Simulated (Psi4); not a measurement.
**TPSSh/6-31G(d) (spherical functions) run of C2H3F3O (2,2,2-trifluoroethanol)**

Aim: the vertical ionisation energy of C2H3F3O (2,2,2-trifluoroethanol) at TPSSh/6-31G* (spherical functions), from 2 runs. 

The results are computed with Psi4 1.11.

## (1) The molecule

The species is C2H3F3O (9 atoms), meant as a singlet with charge 0. As SMILES, `OCC(F)(F)F`. The coordinates come from a PBE0-D4/def2-TZVP relaxation. This is one conformer, not always the lowest.

Bond lengths: O1–C2 1.395 Å, C2–C3 1.515 Å, C3–F4 1.332 Å, C3–F5 1.345 Å, C3–F6 1.338 Å, O1–H7 0.962 Å, C2–H8 1.091 Å, C2–H9 1.097 Å. Some angles: O1–C2–C3 112.2°, C2–C3–F4 112.6°, C2–C3–F5 110.7°, C2–C3–F6 110.5°, F4–C3–F5 107.3°, F4–C3–F6 107.9°, F5–C3–F6 107.6°, O1–C2–H8 107.8°, O1–C2–H9 113.2°, C3–C2–H8 107.8°.

## (2) A single-point energy at TPSSh/6-31G(d) (spherical functions)

Input file c2h3f3o_ase.py:

```python
import numpy as np
from ase.calculators.psi4 import Psi4
from ase import Atoms

atoms = Atoms(['O', 'C', 'C', 'F', 'F', 'F', 'H', 'H', 'H'], positions=[
    [0.266530, -1.505850, -0.522220],
    [0.133530, -0.525950, 0.461010],
    [-0.345850, 0.793870, -0.107260],
    [-1.549160, 0.702470, -0.671030],
    [0.503280, 1.241540, -1.049190],
    [-0.410400, 1.722300, 0.853640],
    [0.947650, -1.231740, -1.143270],
    [-0.612860, -0.871420, 1.177610],
    [1.067280, -0.325240, 1.000710],
])
calc = Psi4(atoms=atoms, method='tpssh', basis='6-31G*', memory='1600MB', num_threads=1, charge=0, multiplicity=1, label='c2h3f3o')
calc.psi4.set_options({'puream': True, 'e_convergence': 1e-09, 'd_convergence': 1e-08, 'scf_type': 'pk', 'dft_radial_points': 99, 'dft_spherical_points': 590})
atoms.calc = calc

print(f'energy: {atoms.get_potential_energy():.6f} eV')
```

Run with:

```sh
$ python c2h3f3o_ase.py
```

c2h3f3o.dat:

```text
[...]
  Running in c1 symmetry.
[...]
  Nuclear repulsion =  274.601382267830445
[...]
  Multiplicity = 1
[...]
  Nalpha       = 25
  Nbeta        = 25
[...]
    Number of basis functions: 90
[...]
   @RKS iter   1:  -452.56400461363478   -1.49384e-01   7.65992e-03 ADIIS/DIIS
[...]
   @RKS iter  12:  -452.74507776067122   -2.84217e-13   1.52500e-09 DIIS
[...]
    Orbital Energies [Eh]
    ---------------------
    Doubly Occupied:
       1A    -24.639194     2A    -24.638810     3A    -24.635262
       4A    -19.087024     5A    -10.356950     6A    -10.191434
       7A     -1.281459     8A     -1.193615     9A     -1.191672
      10A     -1.026404    11A     -0.745551    12A     -0.640941
      13A     -0.564758    14A     -0.561475    15A     -0.549982
      16A     -0.490851    17A     -0.445500    18A     -0.431237
      19A     -0.426863    20A     -0.398154    21A     -0.388218
      22A     -0.379320    23A     -0.371983    24A     -0.332048
      25A     -0.272655
[...]
  @RKS Final Energy:  -452.74507776067122
   => Energetics <=
    Nuclear Repulsion Energy =            274.6013822678304450
    One-Electron Energy =               -1172.0143204867999884
    Two-Electron Energy =                 491.7424182601907887
    DFT Exchange-Correlation Energy =     -47.0745578018924462
    Empirical Dispersion Energy =           0.0000000000000000
    VV10 Nonlocal Energy =                  0.0000000000000000
    Total Energy =                       -452.7450777606712222
[...]
 Multipole Moments:
 ------------------------------------------------------------------------------------
     Multipole            Electronic (a.u.)      Nuclear  (a.u.)        Total (a.u.)
 ------------------------------------------------------------------------------------
 L = 1.  Multiply by 2.5417464519 to convert [e a0] to [Debye]
 Dipole X            :         -2.1321557            2.6863138            0.5541581
 Dipole Y            :          5.6092523           -5.7364626           -0.1272103
 Dipole Z            :         -1.5722772            1.7828015            0.2105243
 Magnitude           :                                                    0.6062955
[...]
```

On the terminal:

```text
energy: -12319.821082 eV
```

It took 33 s on 1 thread of Intel Xeon 6975P-C (Granite Rapids), shared host; peak memory 0.92 GiB.

## (3) The doublet cation: energy and gradient at UTPSSh/6-31G(d) (spherical functions)

Input file calc.py:

```python
import psi4

psi4.set_memory(1600000000)
psi4.set_num_threads(1)
psi4.core.set_output_file('c2h3f3o.out', False)

mol = psi4.geometry("""
1 2
O      0.266530    -1.505850    -0.522220
C      0.133530    -0.525950     0.461010
C     -0.345850     0.793870    -0.107260
F     -1.549160     0.702470    -0.671030
F      0.503280     1.241540    -1.049190
F     -0.410400     1.722300     0.853640
H      0.947650    -1.231740    -1.143270
H     -0.612860    -0.871420     1.177610
H      1.067280    -0.325240     1.000710
symmetry c1
no_reorient
no_com
""")

psi4.set_options({
    'basis': '6-31G*',
    'reference': 'uks',
    'puream': True,
    'e_convergence': 1e-09,
    'd_convergence': 1e-08,
    'scf_type': 'pk',
    'dft_radial_points': 99,
    'dft_spherical_points': 590,
    'maxiter': 100,
})

result, w = psi4.gradient("TPSSH", return_wfn=True)
psi4.oeprop(w, "QUADRUPOLE", "LOWDIN_CHARGES", "WIBERG_LOWDIN_INDICES")
print('gradient / Eh bohr^-1')
print(result.np.round(6))
print(f'energy = {w.energy():.10f} Eh')
```

Run with:

```sh
$ python calc.py
```

c2h3f3o.out:

```text
[...]
  Running in c1 symmetry.
[...]
  Nuclear repulsion =  274.601382267830445
[...]
  Multiplicity = 2
[...]
  Nalpha       = 25
  Nbeta        = 24
[...]
    Number of basis functions: 90
[...]
   @UKS iter   1:  -452.25670993549238    1.57911e-01   5.33140e-03 ADIIS/DIIS
[...]
   @UKS iter  17:  -452.34357113814667   -4.54747e-13   7.43382e-09 DIIS
[...]
   @S^2 Observed:                7.532695015E-01
[...]
    Orbital Energies [Eh]
    ---------------------
    Alpha Occupied:
       1A    -24.880829     2A    -24.880345     3A    -24.876365
       4A    -19.487527     5A    -10.627602     6A    -10.483841
       7A     -1.520834     8A     -1.431206     9A     -1.428306
      10A     -1.394944    11A     -1.040244    12A     -0.905059
      13A     -0.846439    14A     -0.812363    15A     -0.802585
      16A     -0.777663    17A     -0.741212    18A     -0.700848
      19A     -0.664691    20A     -0.660969    21A     -0.651214
      22A     -0.624782    23A     -0.618393    24A     -0.603211
      25A     -0.601338
    Alpha Virtual:
[...]
  @UKS Final Energy:  -452.34357113814667
   => Energetics <=
    Nuclear Repulsion Energy =            274.6013822678304450
    One-Electron Energy =               -1158.6951628400811387
    Two-Electron Energy =                 478.4205956945231719
    DFT Exchange-Correlation Energy =     -46.6703862604191784
    Empirical Dispersion Energy =           0.0000000000000000
    VV10 Nonlocal Energy =                  0.0000000000000000
    Total Energy =                       -452.3435711381466717
[...]
  -Total Gradient:
     Atom            X                  Y                   Z
    ------   -----------------  -----------------  -----------------
       1        0.018085312891    -0.008939966455    -0.025824752540
       2        0.008767608911     0.050011532027    -0.027688080583
       3        0.019667983659    -0.083884432383     0.036015776046
       4       -0.002050482294     0.015751373990    -0.006823409185
       5       -0.006907485765     0.012915255071    -0.002812784627
       6       -0.004581453557     0.018887843314    -0.005190466577
       7       -0.024206742155    -0.003470065584     0.023390580116
       8        0.001732616846     0.003214881197     0.002081650075
       9       -0.010478046088    -0.004512338644     0.006849731194
[...]
 Multipole Moments:
 ------------------------------------------------------------------------------------
     Multipole            Electronic (a.u.)      Nuclear  (a.u.)        Total (a.u.)
 ------------------------------------------------------------------------------------
 L = 1.  Multiply by 2.5417464519 to convert [e a0] to [Debye]
 Dipole X            :         21.2561288          -20.4962152            0.7599136
 Dipole Y            :        -38.9789907           38.0385050           -0.9404856
 Dipole Z            :         16.6881172          -16.6663073            0.0218099
 Magnitude           :                                                    1.2093211
 L = 2.  Multiply by 1.3450342976 to convert [e a0^2] to [Debye ang]
 Quadrupole XX       :       -123.8069300          104.2758999          -19.5310301
 Quadrupole XY       :         57.7915012          -59.9651378           -2.1736366
[...]
```

On the terminal:

```text
gradient / Eh bohr^-1
[[ 0.018085 -0.00894  -0.025825]
 [ 0.008768  0.050012 -0.027688]
 [ 0.019668 -0.083884  0.036016]
 [-0.00205   0.015751 -0.006823]
 [-0.006907  0.012915 -0.002813]
 [-0.004581  0.018888 -0.00519 ]
 [-0.024207 -0.00347   0.023391]
 [ 0.001733  0.003215  0.002082]
 [-0.010478 -0.004512  0.00685 ]]
energy = -452.3435711381 Eh
```

It took 75 s on 1 thread of Intel Xeon 6975P-C (Granite Rapids), shared host; peak memory 0.91 GiB.

## (4) Results

At TPSSh/6-31G* (spherical functions):

| quantity | value |
| --- | --- |
| singlet C2H3F3O: total energy | -452.74508 Eh |
| singlet C2H3F3O: dipole moment | 1.54 D |
| singlet C2H3F3O: HOMO energy | -7.42 eV |
| singlet C2H3F3O: LUMO energy | 1.72 eV |
| singlet C2H3F3O: HOMO–LUMO gap | 9.14 eV |
| doublet cation: total energy | -452.34357 Eh |
| doublet cation: HOMO energy (highest over α and β) | -16.31 eV |
| doublet cation: LUMO energy (lowest over α and β) | -14.27 eV |
| doublet cation: ⟨S²⟩ | 0.753 |
| doublet cation: largest force on an atom | 4.802 eV/Å |
| vertical ionisation energy (to the doublet cation) | 10.926 eV |

Removing an electron at fixed nuclei costs 10.93 eV (1054 kJ/mol). The negative HOMO energy of the first species, 7.42 eV, lies 3.51 eV below that difference.
